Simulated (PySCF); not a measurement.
Lewis adducts of B(Cl)3. Isolated molecules, 0 K electronic values unless said otherwise. One relaxed conformer stands for each flexible species; it need not be the lowest. Strings in code marks are SMILES.

The LUMO from two functionals at the same geometries (B3LYP-D3(BJ)/def2-SVP), both in PySCF: PBE-D3(BJ)/def2-TZVP and B3LYP-D3(BJ)/def2-TZVP. B3LYP has the VWN-RPA correlation part, as in Gaussian. 

```
species                              PBE-D3(BJ)/def2-TZVP (eV)
-----------------------------------  -------------------------
free Lewis acid (`ClB(Cl)Cl`)                            -2.67
adduct with NH3 ([B(Cl)3(NH3)])                          -1.14
adduct with H2O ([B(Cl)3(H2O)])                          -1.37
free base pyridine (`c1cnccc1`)                          -1.80
adduct with CH3CN ([B(Cl)3(CH3CN)])                      -2.53
adduct with CH3OH ([B(Cl)3(CH3OH)])                      -1.10
```

### Question
What does B3LYP-D3(BJ)/def2-TZVP give for each?

### Answer

- free Lewis acid (`ClB(Cl)Cl`): -1.92
- adduct with NH3 ([B(Cl)3(NH3)]): -0.68
- adduct with H2O ([B(Cl)3(H2O)]): -0.86
- free base pyridine (`c1cnccc1`): -1.06
- adduct with CH3CN ([B(Cl)3(CH3CN)]): -1.77
- adduct with CH3OH ([B(Cl)3(CH3OH)]): -0.51
Over these rows, drawn at random from the members with no instability flagged (it was tested for open shells, ions and some series alone), PBE minus B3LYP-D3(BJ): mean -0.63 eV, from -0.76 eV to -0.45 eV.
